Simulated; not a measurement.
Breaking the C1–Cl2 bond in CH3Cl (SMILES CCl) (multiplicity 1 held, fragments rigid). Energies count from the point at 1.794 Å.
Geometry at that point (charge 0, multiplicity 1):
```xyz
5

C     -1.132    -0.058    -0.026
Cl     0.660     0.034     0.015
H     -1.422    -0.700    -0.852
H     -1.475    -0.472     0.917
H     -1.523     0.945    -0.168
```

R- and RO- levels are restricted; in cc, def2 and unpolarised 6-31G sets they are followed outwards from rest. U- levels take the lowest unrestricted solution at each point, which mixes spins at long bonds. Active spaces are followed from a long bond inwards. Levels need not reach the same state.

Cores are frozen in the correlated methods.

Programs: an electronic-structure code with Gaussian orbitals. Values without a source in brackets are computed.

Energies in kJ/mol.

```csv
R (Å),U-MP2/cc-pV(D+d)Z,R-SCS-MP2/cc-pV(D+d)Z,R-CCSDT/cc-pV(D+d)Z,"CASSCF(6,4)/cc-pV(D+d)Z","FIC-MRCISD on CASSCF(6,4)/cc-pV(D+d)Z","FIC-MRCISD+Q on CASSCF(6,4)/cc-pV(D+d)Z"
1.436,254,260,262,274,262,263
1.615,42,44,46,53,46,46
1.794,0,0,0,0,0,0
1.974,31,29,26,18,25,26
2.153,91,86,79,63,77,78
2.422,233,185,165,141,162,163
2.692,308,275,238,207,233,235
3.140,351,393,315,274,306,309
3.589,364,468,346,298,334,338
4.127,369,509,356,306,343,347
4.845,370,501,357,308,346,350
5.742,371,438,357,308,346,350
```

Doubts at one or more of the structures used: a spin-contaminated determinant (U-MP2/cc-pV(D+d)Z); a restricted determinant that unrestricted orbitals would lower (R-SCS-MP2/cc-pV(D+d)Z, R-CCSDT/cc-pV(D+d)Z); other coupled-cluster roots lie near (R-CCSDT/cc-pV(D+d)Z); T1 above 0.05 (R-CCSDT/cc-pV(D+d)Z); active orbitals that take no part (CASSCF(6,4)/cc-pV(D+d)Z, FIC-MRCISD on CASSCF(6,4)/cc-pV(D+d)Z, FIC-MRCISD+Q on CASSCF(6,4)/cc-pV(D+d)Z).
